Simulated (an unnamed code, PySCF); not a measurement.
System: C$_{3}$H$_{5}$N, charge 0, multiplicity 1. SMILES: [C-]#[N+]CC
Coordinates optimised at B3LYP-D3(BJ)/def2-TZVP (unnamed code):
```xyz
9

C     -1.5290     0.2840    -0.1251
C     -0.2976    -0.5526    -0.4537
N      0.8749    -0.0301     0.1651
C      1.8162     0.4197     0.6833
H     -1.4021     1.3088    -0.4729
H     -1.7052     0.3036     0.9501
H     -2.4041    -0.1449    -0.6144
H     -0.4263    -1.5820    -0.1143
H     -0.1245    -0.5812    -1.5311
```


Quantity: enthalpy of formation at 298 K (from the atomisation energy, B3LYP-D3(BJ)/def2-TZVP harmonic zero-point and thermal terms from PySCF, and the atoms' enthalpies of formation in the G2/97 table; no spin-orbit terms, and no core term in the frozen-core levels), in eV. Correlated levels leave the core frozen unless marked. Open shells are spin-unrestricted. No spin-orbit coupling. Non-relativistic. The coupled-cluster limit lacks core correlation, which all-electron functionals hold. Basis-set limits of correlation are two-point, X^-3; Hartree-Fock from the larger set.

| level | program | enthalpy of formation at 298 K (eV) |
|---|---|---|
| HF/def2-TZVPD | PySCF | 12.35 |
| BLYP-D3(BJ)/def2-TZVPD | unnamed code + dftd3 | 1.34 |

Q: What does CCSD(T)/CBS(cc-pVTZ,cc-pVQZ) (unnamed code) give?

A: 1.67 eV
